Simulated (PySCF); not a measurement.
Computed with PySCF with M06-2X/def2-TZVP // B3LYP-D3(BJ)/def2-SVP. All species are isolated molecules in the gas phase. Delta-SCF ions had no search for a lower state. Excitations are Tamm–Dancoff values on a coarser integration grid. The basis has no diffuse functions, so Rydberg states are missing or too high.

Reference species (SMILES): `C#N` (neutral, multiplicity 1).

```
Item                                       Value
--------------------------------------  --------
S1 excitation (TDA)                      7.16 eV
vertical ionisation energy (Delta-SCF)  13.65 eV
S1 oscillator strength                     0.000
dipole moment                             3.07 D
```

After one change: the S1 excitation (TDA) falls by 2.22 eV; the vertical ionisation energy (Delta-SCF) decreases by 3.85 eV; the S1 oscillator strength stays essentially unchanged; the dipole moment falls by 0.84 D.

### Question
Name the change that produced these shifts. The new species is one of these.
A) `CN(C)C`
B) `CO`
C) `CC#N`
D) `c1ccncc1`

### Answer
D, `c1ccncc1`
